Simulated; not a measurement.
A geometry relaxed with PBE-D3(BJ)/def2-TZVP, charge 0, multiplicity 1:

```xyz
7

C     -0.9417    -0.4580     0.1670
C     -0.0057     0.4789    -0.0453
C      1.3785     0.1790    -0.1972
N      2.5166    -0.0417    -0.3247
H     -0.6863    -1.5154     0.2349
H     -1.9895    -0.1797     0.2775
H     -0.2720     1.5369    -0.1121
```

Task: Write the SMILES and the bond lengths and angles.

Result: `C=CC#N`
Bonds (Å): C1–C2 1.341, C1–H5 1.090, C1–H6 1.090, C2–C3 1.424, C2–H7 1.093, C3–N4 1.166. Angles (°): C2–C1–H5 121.6, C2–C1–H6 120.6, H5–C1–H6 117.8, C1–C2–C3 123.2, C1–C2–H7 121.0, C3–C2–H7 115.7, C2–C3–N4 178.7.
